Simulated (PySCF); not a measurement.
**CHO+ (SMILES C#[O+]) at CAM-B3LYP/cc-pVTZ**

What is the energy change on altering one bond length of CHO+ at CAM-B3LYP/cc-pVTZ? Input form: a Python script.

The results are computed with PySCF 2.14.0.

4 further runs of the same task are left out: 1 that didn't finish, 3 set aside as unsound or not needed.

## Step 1: The molecule

CHO+: 3 atoms, total charge +1, spin state singlet. As SMILES, `C#[O+]`. Geometry: relaxed at GFN2-xTB.

Bond lengths: C1–O2 1.091 Å, C1–H3 1.098 Å. Angles: O2–C1–H3 179.9°.

## Step 2: The energy at CAM-B3LYP/cc-pVTZ

The input, calc.py:

```python
from pyscf import gto, dft

molecule = gto.Mole()
molecule.atom = '''
C      0.000660     0.002380     0.000800
O      0.164200     1.060720     0.207090
H     -0.164860    -1.063100    -0.207890
'''
molecule.verbose = 3
molecule.charge = 1
molecule.spin = 0
molecule.basis = 'cc-pvtz'
molecule.max_memory = 1860
molecule.build()

mf = dft.RKS(molecule, xc='cam-b3lyp')
mf.conv_tol = 1e-10
mf.grids.level = 5
mf.kernel()
if not mf.converged:
    mf = mf.newton().run(mf.mo_coeff, mf.mo_occ)

etot = mf.e_tot
print('Final energy', etot)
```

The run is started by

```console
$ OMP_NUM_THREADS=1 python calc.py
```

Output:

```text
converged SCF energy = -113.544918566685
Final energy -113.54491856668498
```

Run time: 6.9 s. Hardware: 1 thread of Arm Neoverse V1, shared host; peak memory 0.34 GiB.

## Step 3: The distorted shape

The input, run.py:

```python
from pyscf import gto, dft

mol = gto.M(
    atom=[
    ('C', (0.199285, 1.280963, 0.251229)),
    ('O', (0.362825, 2.339303, 0.457519)),
    ('H', (-0.164860, -1.063100, -0.207890)),
],
    verbose=3,
    charge=1,
    max_memory=1860,
    basis='cc-pvtz',
)

myscf = dft.RKS(mol)
myscf.xc = 'cam-b3lyp'
myscf.conv_tol = 1e-10
myscf.grids.level = 5
myscf.kernel()
if not myscf.converged:
    myscf = myscf.newton().run(myscf.mo_coeff, myscf.mo_occ)

e_final = myscf.e_tot
print(f'total energy: {e_final:.8f} hartree')
```

The run is started by

```console
$ OMP_NUM_THREADS=1 python run.py
```

Output:

```text
converged SCF energy = -113.378228387934
total energy: -113.37822839 hartree
```

It took 7.2 s on 1 thread of Arm Neoverse V1, shared host; peak memory 0.34 GiB.

## Step 4: Summary of results

At CAM-B3LYP/cc-pVTZ:

| quantity | value |
| --- | --- |
| first shape: total energy | -113.54492 Eh |
| first shape: HOMO energy | -24.54 eV |
| first shape: LUMO energy | -8.67 eV |
| first shape: HOMO–LUMO gap | 15.87 eV |
| distorted shape: total energy | -113.37823 Eh |
| distorted shape: HOMO energy | -20.27 eV |
| distorted shape: LUMO energy | -13.06 eV |
| distorted shape: HOMO–LUMO gap | 7.22 eV |
| energy change with the C1–H3 bond stretched from 1.098 to 2.416 Å | 4.536 eV |

**Reading.** With the C1–H3 bond stretched from 1.098 to 2.416 Å the energy rises by 4.54 eV (438 kJ/mol). The first shape isn't relaxed at this level, so the change isn't measured from a minimum. Mulliken charges (first shape) run from +0.25 on O2 to +0.46 on C1; they depend strongly on the basis.
